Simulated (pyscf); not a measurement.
## Routes from H₂Si=SiH–SiH₃ (SMILES [SiH2]=[SiH][SiH3]) + H₂ (SMILES [H][H])

Candidate steps break at most two bonds and form at most two, but a saddle found can join other ends than those searched for, and so change more bonds. Each was searched with GFN2-xTB (tblite) first. Single points on ωB97X-D3(BJ)/def2-SVP structures (PySCF, gas phase). Energies: ωB97M-D3(BJ)/def2-TZVP, eV, from the separated reactants, singlet surface; ΔG‡ with ideal gas, 1 atm, RRHO with modes under 100 cm⁻¹ raised to 100, one conformer, R ln 2 for chiral ones without a mode under 150 cm⁻¹.

| products | type | ΔE‡ | ΔE | ΔG‡ 298 K | ΔG‡ 900 K | ν‡ (cm⁻¹) |
|---|---|---|---|---|---|---|
| H₃Si–SiH₂–SiH₃ | addition across a multiple bond or ene-type step (H–H broken, H–Si, H–Si formed) | 1.05 | -2.23 | 1.44 | 2.28 | 1223i |
| H₃Si–SiH₂–SiH₃ | multi-bond step (H–Si, H–H broken, H–Si, H–Si, H–Si formed) | 1.72 | -2.23 | 2.01 | 2.82 | 596i |

Plain bond fissions and candidates not yet searched are not listed, and one of them may be faster. Each barrier is that of the saddle found; lower ones may exist.
